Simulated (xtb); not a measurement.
Here is a job for xtb: the bare ion ClF³⁺ at a fixed, unrelaxed bond length. So high a charge on two atoms is far outside what GFN0-xTB is made for, so the results show what the model gives, not the real ion's energetics.
```
$ xtb mol.xyz --gfn 0 --chrg 3 --uhf 1 --json

# file mol.xyz
2

F     -0.00000000    -0.00000000    -1.04610145
Cl     0.00000000     0.00000000     0.55381842
```

Problem. What is the computed total energy (xtb with GFN0-xTB)?

Solution. -0.0537 Eh

Problem. Predict the partial charges in atom order from GFN0-xTB.

Solution. F1 0.66, Cl2 2.34 (from the model's classical charge equilibration, not from its orbitals)
